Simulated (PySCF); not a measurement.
CH₂Cl₂, SMILES ClCCl. Heavy atoms are numbered as in [Cl:1][CH2:2][Cl:3]. Hydrogens are named by the atom that carries them.

Geometry optimised at PBE0-D3(BJ)/def2-TZVP.

The numbers are results of PySCF with PBE/def2-TZVPD, not measurements.

ESP charges are fitted to the potential on shells at 1.4 to 2.0 van der Waals radii. Atomic charges (e), one atom of each kind:

```
atom      meta-Löwdin  ESP fit    IAO
--------  -----------  -------  -----
Cl1             -0.06    -0.01  -0.05
C2 (CH2)        -0.18    -0.56  -0.27
H on C2          0.15     0.29   0.19
```
